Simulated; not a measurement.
**Molecular dynamics of CO + H2**

The input (input.yaml):

```yaml
crystal:
  periodic: [false, false, false]
  atoms:
    - { symbol: C, position_ang: [-0.185602, -0.15787, -1.910733] }
    - { symbol: O, position_ang: [0.733063, -0.204363, -1.23209] }
    - { symbol: H, position_ang: [-1.190473, -1.476234, 1.34454] }
    - { symbol: H, position_ang: [-1.833263, -1.118565, 1.084962] }
basis:
  gaussian: { orbitals: def2-SVP }
hamiltonian:
  xc: pbe
md:
  timestep: 0.5
  n_steps: 400
  ensemble: nve
  temperature: 1000.0
  initial_velocities: maxwell_boltzmann
  seed: 407431
scf:
  lower_state_search: "off"
```

Command:

```bash
$ dft run input.yaml --threads 1 --pin off --max-ram 2048MiB --backend cpu --events-out ev --progress --plain --runs-dir out
```

It goes on from the last frame of an earlier run, with new velocities.

Output, in part (step lines, the closing report, with atoms numbered from 0):

```
md step     0: t =     0.00 fs  T =  1000.0 K  F+E_penalty+E_count = -3109.17943145 eV  E_kin = 0.258520 eV  conserved = -3108.92091145 eV  (13 SCF iters)
md step     1: t =     0.50 fs  T =   984.3 K  F+E_penalty+E_count = -3109.17542835 eV  E_kin = 0.254449 eV  conserved = -3108.92097930 eV  (18 SCF iters)
md step     2: t =     1.00 fs  T =   896.9 K  F+E_penalty+E_count = -3109.15227018 eV  E_kin = 0.231865 eV  conserved = -3108.92040521 eV  (18 SCF iters)
md step     3: t =     1.50 fs  T =   772.8 K  F+E_penalty+E_count = -3109.11918433 eV  E_kin = 0.199774 eV  conserved = -3108.91941005 eV  (18 SCF iters)
md step     4: t =     2.00 fs  T =   667.8 K  F+E_penalty+E_count = -3109.09134297 eV  E_kin = 0.172639 eV  conserved = -3108.91870408 eV  (18 SCF iters)
md step     5: t =     2.50 fs  T =   620.8 K  F+E_penalty+E_count = -3109.07933498 eV  E_kin = 0.160497 eV  conserved = -3108.91883788 eV  (19 SCF iters)
md step     6: t =     3.00 fs  T =   625.8 K  F+E_penalty+E_count = -3109.08132283 eV  E_kin = 0.161777 eV  conserved = -3108.91954608 eV  (18 SCF iters)
md step     7: t =     3.50 fs  T =   644.6 K  F+E_penalty+E_count = -3109.08674574 eV  E_kin = 0.166643 eV  conserved = -3108.92010319 eV  (18 SCF iters)
[... lines left out ...]
md step   397: t =   198.50 fs  T =   653.0 K  F+E_penalty+E_count = -3109.08883860 eV  E_kin = 0.168816 eV  conserved = -3108.92002265 eV  (18 SCF iters)
md step   398: t =   199.00 fs  T =   671.0 K  F+E_penalty+E_count = -3109.09319056 eV  E_kin = 0.173468 eV  conserved = -3108.91972212 eV  (18 SCF iters)
md step   399: t =   199.50 fs  T =   689.5 K  F+E_penalty+E_count = -3109.09769838 eV  E_kin = 0.178255 eV  conserved = -3108.91944382 eV  (18 SCF iters)
md step   400: t =   200.00 fs  T =   724.1 K  F+E_penalty+E_count = -3109.10653772 eV  E_kin = 0.187192 eV  conserved = -3108.91934570 eV  (18 SCF iters)
Total energy: -3109.10656558 eV, -114.2575588568 hartree
Atom 0 at     0.040293    -0.114220    -2.269523 Å, force    -1.572294    -0.055304    -1.943919 eV/Å
Atom 1 at     0.745553    -0.089435    -1.397515 Å, force     1.572303     0.055308     1.943947 eV/Å
Atom 2 at    -2.781111    -2.257342     4.969308 Å, force    -0.648871    -0.783604    -1.123243 eV/Å
Atom 3 at    -3.132556    -2.681724     4.361049 Å, force     0.648861     0.783600     1.123215 eV/Å
Dipole moment:     0.050460     0.001794     0.062499 e Å
```

The steps, from the saved trajectory:

| time (fs) | T (K) | potential energy less start (eV) | conserved less start (meV/atom) |
| --- | --- | --- | --- |
| 0 | 1000 | 0.000 | 0.00 |
| 6.5 | 734 | 0.071 | 0.41 |
| 13 | 589 | 0.108 | 0.44 |
| 19.5 | 521 | 0.125 | 0.19 |
| 26 | 366 | 0.166 | 0.44 |
| 32.5 | 344 | 0.171 | 0.38 |
| 39 | 558 | 0.114 | -0.05 |
| 45.5 | 537 | 0.121 | 0.26 |
| 52 | 438 | 0.147 | 0.51 |
| 58.5 | 574 | 0.111 | 0.29 |
| 65 | 620 | 0.100 | 0.31 |
| 71.5 | 754 | 0.065 | 0.44 |
| 78 | 974 | 0.007 | -0.01 |
| 84.5 | 847 | 0.041 | 0.26 |
| 91 | 654 | 0.091 | 0.45 |
| 97.5 | 609 | 0.102 | 0.28 |
| 104 | 604 | 0.104 | 0.31 |
| 110.5 | 633 | 0.097 | 0.54 |
| 117 | 954 | 0.012 | -0.03 |
| 123.5 | 889 | 0.029 | 0.18 |
| 130 | 628 | 0.098 | 0.49 |
| 136.5 | 624 | 0.098 | 0.30 |
| 143 | 580 | 0.110 | 0.28 |
| 149.5 | 631 | 0.098 | 0.53 |
| 156 | 885 | 0.030 | 0.04 |
| 162.5 | 888 | 0.030 | 0.18 |
| 169 | 717 | 0.075 | 0.40 |
| 175.5 | 627 | 0.098 | 0.30 |
| 182 | 581 | 0.109 | 0.29 |
| 188.5 | 553 | 0.118 | 0.60 |
| 195 | 896 | 0.027 | 0.01 |

The run went to its last step. The conserved energy stayed within 0.6 meV per atom of its start (net change 0.39 meV per atom), so the integration is sound. A run of 0.2 ps of so small a system gives no equilibrium averages.

The same pairs are bonded in the first frame and the last. Pairs count as bonded within 1.25 times the sum of covalent radii (0.12 Å more for H–H).

Last frame:

```xyz
4
Properties=species:S:1:pos:R:3
C 0.040 -0.114 -2.269
O 0.746 -0.089 -1.397
H -2.781 -2.257 4.969
H -3.133 -2.682 4.361
```

The run took 110 s on 1 thread of Arm Neoverse V1 (shared host), peak memory 0.073 GiB.
